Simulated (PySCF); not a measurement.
Two structures of CH₄FNOS, closed shell, reached by relaxing down either side of one saddle point (PBE0-D4/def2-TZVP). Energies are electronic, without zero-point energy. PySCF 2.14 with density fitting (its default auxiliary sets; JK sets also for MP2 and CCSD(T)); basis: def2-TZVPP and def2-QZVPP; cores frozen in the correlated methods. Extrapolation: Hartree–Fock as exp(−7.88 √X), correlation as X^−2.97. First:

H1  (-0.867, 0.701, -1.024)
O2  (-0.778, -0.233, -0.725)
C3  (0.136, -0.311, 0.218)
N4  (0.299, -1.556, 0.661)
S5  (1.014, 0.979, 0.820)
H6  (0.049, 2.177, -0.427)
F7  (-0.603, 2.359, -1.127)
H8  (0.971, -1.738, 1.383)
H9  (-0.249, -2.305, 0.274)
(Å)

Second:

```
9
angstrom
H -1.0087 1.1476 -1.3197
O -0.7708 -0.2799 -0.7251
C 0.0637 -0.3620 0.1633
N 0.3671 -1.5298 0.7513
S 0.9821 1.0155 0.8014
H 0.3928 1.8982 -0.0309
F -0.9843 2.0837 -1.5289
H 1.0565 -1.5984 1.4771
H -0.1126 -2.3567 0.4398
```

(1) Which bonds change from the first to the second?

(2) Give the saddle point's structure and its height above each. (An estimate is asked for; the value comes from the calculation.)

T1 diagnostic: at most 0.016.

Answers

(1) CH₃NOS ([NH2][C]([OH])[S]) + HF → CH₃NOS ([NH2][C]([O])[SH]) + HF; bonds formed: H1–F7, S5–H6; bonds broken: H1–O2, H6–F7.

(2) Computed: 10.63 kcal/mol above the first and 10.96 kcal/mol above the second (CCSD(T) at an estimated basis limit (MP2 extrapolated from triple and quadruple zeta, plus CCSD(T) − MP2 in triple zeta)).
H1  (-0.877, 0.830, -1.121)
O2  (-0.773, -0.258, -0.766)
C3  (0.090, -0.290, 0.162)
N4  (0.361, -1.470, 0.716)
S5  (0.914, 1.115, 0.723)
H6  (0.118, 1.897, -0.301)
F7  (-0.747, 2.011, -1.249)
H8  (1.036, -1.548, 1.453)
H9  (-0.123, -2.287, 0.384)
(Å)

Labels in which every atom is bracketed show which atoms are joined, not bond orders.

For scale, one of the runs: CCSD(T)/def2-TZVPP, 222 basis functions, launched by `OMP_NUM_THREADS=4 python run.py`. Hardware: 4 CPU threads of an Arm Neoverse V1, shared host. Wall time 17 min; peak host memory 4.4 GiB.
